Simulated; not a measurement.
in.yaml

```yaml
crystal:
  periodic: [false, false, false]
  atoms:
    - {symbol: Si, position_ang: [0.000000, 0.000000, 0.000000]}
    - {symbol: N, position_ang: [0.000000, 0.000000, 1.417000]}
basis:
  gaussian: {orbitals: def2-SVP, point_charges: [{charge: -0.50, position_ang: [3.309, -0.472, -0.158]}]}
total_charge: 1
magnetization: {spin_polarized: true, initial_magnetization: 2}
correlation: {method: ccsdt_q_b, electrons: outside_noble_gas}
accuracy: high
scf: {lower_state_search: off}
output: {forces: true}
```

```sh
$ dft run in.yaml --threads 1 --pin off --events-out ev --progress --plain --max-ram 2393MiB
```

The program prints:

```
these checks for a lower state are left out or cut short: starts, cluster_reference, orbital_swaps, neighbouring_geometries, increment
552 factors; integrals over basis functions are off by at most 3.4e-9 eV
mean field evaluation 1: about -9320.8748 eV, gradient 3.6e1 eV
mean field evaluation 2: about -9320.8855 eV, gradient 3.6e1 eV
mean field evaluation 4: about -9328.1202 eV, gradient 2.8e0 eV
mean field evaluation 8: about -9328.6620 eV, gradient 1.4e0 eV
mean field evaluation 16: about -9328.8273 eV, gradient 1.9e-3 eV
mean field -9328.82734753 eV, -342.8280817154 hartree, gradient 3.3e-8 eV, S^2 2.035439; 0 other end points of the search recorded, 0 dependent functions left out
6 core orbitals not correlated: weight in the atoms' cores, before any rotation towards them, 1.000 or more for the frozen orbitals, at most 0.000 for the correlated occupied ones
reference -9328.82734753 eV, -342.8280817154 hartree; 5, 3 occupied and 21, 23 virtual orbitals, 552 factors
second order -4.14038669 eV of doubles, -0.00000000 eV of singles
cycle   1  -4.66133143 eV  change   -5.2e-1 eV  update   9.2e-2
cycle   2  -5.05188533 eV  change   -3.9e-1 eV  update   4.8e-2
cycle   3  -5.23493182 eV  change   -1.8e-1 eV  update   4.0e-2
cycle   4  -5.29537993 eV  change   -6.0e-2 eV  update   2.7e-2
cycle   5  -5.34946336 eV  change   -5.4e-2 eV  update   1.5e-2
...
cycle  29  -5.37564224 eV  change    6.2e-8 eV  update   6.5e-8
cycle  30  -5.37564220 eV  change    4.4e-8 eV  update   4.0e-8
cycle  31  -5.37564219 eV  change    7.6e-9 eV  update   3.7e-8
cycle  32  -5.37564217 eV  change    2.1e-8 eV  update   1.9e-8
cycle  33  -5.37564217 eV  change    3.2e-9 eV  update   1.1e-8
cycle  34  -5.37564216 eV  change    3.0e-9 eV  update   5.0e-9
cycle  35  -5.37564217 eV  change   -2.2e-9 eV  update   2.8e-9
cycle  36  -5.37564217 eV  change   1.2e-10 eV  update   1.2e-9
cycle  37  -5.37564217 eV  change  -7.4e-10 eV  update  6.0e-10
cycle  38  -5.37564217 eV  change  -1.2e-10 eV  update  2.8e-10
perturbative correction -0.01977371 eV, -0.0007266704 hartree
the calculation of the forces begins
Total energy: -9334.22276341 eV, -343.0263595917 hartree
Atom 0 at     0.000000     0.000000     0.000000 Å, force     0.696184    -0.099305   -18.115526 eV/Å
Atom 1 at     0.000000     0.000000     1.417000 Å, force     0.031129    -0.004440    18.067467 eV/Å
Dipole moment:     0.100579    -0.014347    -0.449050 e Å
Checks for a lower state left out: starts, cluster_reference, orbital_swaps, neighbouring_geometries, increment
```

Forces (eV/Å):
```
Si    0.696  -0.099 -18.116
N     0.031  -0.004  18.067
```

The T1 diagnostic is 0.076.

Ran on 1 thread of Arm Neoverse V1, shared host: 42 s wall, 0.52 GiB peak host memory.
